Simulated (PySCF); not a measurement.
Structure elucidation problem

An unknown has the formula C₄H₈O. Its calculated NMR data are:

¹H NMR (500 MHz, computed): δ 6.77 (m, 1H), 4.12 (m, 1H), 4.02 (m, 1H), 3.71 (q, 2H), 1.40 (t, 3H).

¹³C{¹H} NMR (computed): δ 160.2 (CH), 86.7 (CH2), 64.5 (CH2), 17.1 (CH3).

Calculated, not measured (PySCF 2.14.0 with density-fitted response routines): shieldings: GIAO PBE0/pcSseg-1, coordinates at the GFN2-xTB level. Relativity neglected, a single conformation, isolated molecule, one averaged value for each set of equivalent atoms.

Shifts are taken against calculated references (same method and geometry level): TMS for ¹H (σ = 31.72 ppm) and ¹³C (σ = 186.93 ppm).

Q: Propose a structure and justify it.

A: 
- The formula gives 1 degree of unsaturation (no ring in the answer).
- 4 carbon signals for 4 carbons: no two carbons are equivalent.
- Carbon types of the structure: 1 × CH, 2 × CH2, 1 × CH3, which accounts for all hydrogens.
- δC 160.2: alkene carbon bearing oxygen; an sp2 carbon further deshielded by the attached heteroatom.
- δC 86.7: β carbon of an enol-ether or enamine type C=C; the O or N lone pair pushes π density onto this β carbon and shields it.
- δC 64.5: sp3 CH2 bonded to O; the inductive effect lowers its shielding.
- δC 17.1: methyl carbon; saturated and bonded to C and H only.
- δH 6.77: hydrogen on an alkene carbon bearing oxygen; attached to an sp2 carbon and in the plane of the double bond.
- δH 4.12, 4.02: hydrogen on a β carbon of an enol-ether or enamine type C=C; lone-pair donation from O or N shields it, upfield of ordinary alkene protons.
- δH 3.71: hydrogen on an sp3 CH2 bonded to O; its carbon carries O, hence the downfield position.

Structure: ethyl vinyl ether (SMILES CCOC=C).

The data come from this structure; uniqueness wasn't tested.

Shifts are as computed. Against solution values, carbons near 30 ppm lie about +3 ppm off and those near 130 ppm about +5 ppm. Of 246 compounds with measured shifts, 49 miss one by over three times the rms of a fit or turn the order of signals round; such compounds aren't used in these exercises. No couplings were computed; multiplicities are counted from neighbouring protons, with m where these are inequivalent, close in shift, in a saturated or five-membered ring or joined by F or P, and br s for small geminal =CH2 splittings.

Run time: the PBE0/pcSseg-1 NMR shielding run behind this (13 atoms in its input) took 7.7 s of wall time on one thread (processor not recorded).
